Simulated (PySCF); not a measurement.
Molecule: 3-methyl-1,4-pentadiene (C=CC(C)C=C, C₆H₁₀).

Atom-mapped SMILES (the numbers label the heavy atoms): `[CH2:1]=[CH:2][CH:3]([CH3:4])[CH:5]=[CH2:6]`. Hydrogens are named by the atom that carries them. Ha(C1), Ha(C6) are cis to C3; Hb(C1), Hb(C6) are trans to C3.

Geometry PBE0-D3(BJ)/def2-SVP throughout; GIAO in PySCF 2.14, gas phase, one conformer, non-relativistic; equivalent atoms averaged; basis pcSseg-1.

(1) How do the shifts δ (against TMS at the same level) depend on the functional? (ppm; last column core-seconds on shared hosts with different chips, so compare them loosely)

(2) Which nucleus moves most, in ppm?

Answers

(1) 
| functional | kind | C2/C5 | C1/C6 | C3 | C4 | H(C2)/H(C5) | Ha(C1)/Ha(C6) | Hb(C1)/Hb(C6) | H(C3) | H(C4) | core-s |
| --- | --- | --- | --- | --- | --- | --- | --- | --- | --- | --- | --- |
| HF | Hartree–Fock | 152.5 | 120.1 | 37.8 | 17.9 | 5.77 | 5.28 | 5.19 | 2.32 | 1.18 | 4.8 |
| LDA | LDA | 158.1 | 124.2 | 51.2 | 16.6 | 5.96 | 5.38 | 5.32 | 2.83 | 1.10 | 13 |
| PBE | GGA | 150.9 | 118.1 | 49.3 | 17.8 | 5.83 | 5.26 | 5.20 | 2.74 | 1.13 | 18 |
| BLYP | GGA | 152.1 | 117.2 | 50.3 | 18.7 | 5.75 | 5.13 | 5.06 | 2.66 | 1.14 | 23 |
| BP86 | GGA | 150.8 | 118.0 | 49.2 | 18.0 | 5.83 | 5.25 | 5.19 | 2.73 | 1.14 | 17 |
| OPBE | GGA | 143.3 | 113.9 | 46.1 | 17.3 | 5.84 | 5.31 | 5.29 | 2.78 | 1.12 | 22 |
| KT2 | GGA | 141.9 | 110.7 | 48.0 | 17.4 | 5.66 | 5.10 | 5.03 | 2.68 | 1.13 | 25 |
| KT3 | GGA | 139.5 | 108.8 | 46.9 | 17.9 | 5.61 | 5.06 | 5.01 | 2.66 | 1.13 | 26 |
| B97-D | GGA | 146.0 | 113.7 | 47.9 | 18.5 | 5.74 | 5.16 | 5.09 | 2.69 | 1.16 | 26 |
| B3LYP | global hybrid | 153.5 | 119.4 | 47.5 | 18.4 | 5.76 | 5.19 | 5.12 | 2.59 | 1.14 | 18 |
| PBE0 | global hybrid | 152.3 | 120.4 | 45.9 | 17.6 | 5.84 | 5.32 | 5.26 | 2.63 | 1.13 | 16 |
| mPW1PW91 | global hybrid | 152.1 | 120.4 | 45.6 | 17.8 | 5.81 | 5.30 | 5.25 | 2.62 | 1.13 | 17 |
| WP04 | global hybrid | 149.8 | 118.9 | 46.9 | 19.3 | 5.48 | 4.99 | 4.96 | 2.54 | 1.14 | 16 |
| B97-2 | global hybrid | 148.6 | 117.3 | 45.4 | 18.0 | 5.78 | 5.25 | 5.19 | 2.62 | 1.14 | 15 |
| BHandHLYP | global hybrid | 154.3 | 121.0 | 43.8 | 18.1 | 5.76 | 5.24 | 5.16 | 2.48 | 1.15 | 15 |
| CAM-B3LYP | range-separated hybrid | 156.2 | 122.3 | 45.5 | 17.9 | 5.81 | 5.27 | 5.19 | 2.53 | 1.14 | 21 |
| wB97X-D | range-separated hybrid | 153.1 | 121.2 | 44.6 | 18.1 | 5.83 | 5.33 | 5.25 | 2.55 | 1.14 | 20 |
| LC-wPBE | range-separated hybrid | 156.0 | 125.5 | 42.3 | 17.3 | 5.89 | 5.45 | 5.39 | 2.52 | 1.12 | 28 |

(2) C2/C5 (alkene CH): from 139.5 ppm with KT3 to 158.1 ppm with LDA. The smallest spread is 0.08 ppm, at H(C4). Proton shifts span only some 12 ppm, so a few tenths of a ppm matter as much there as several ppm in carbon.
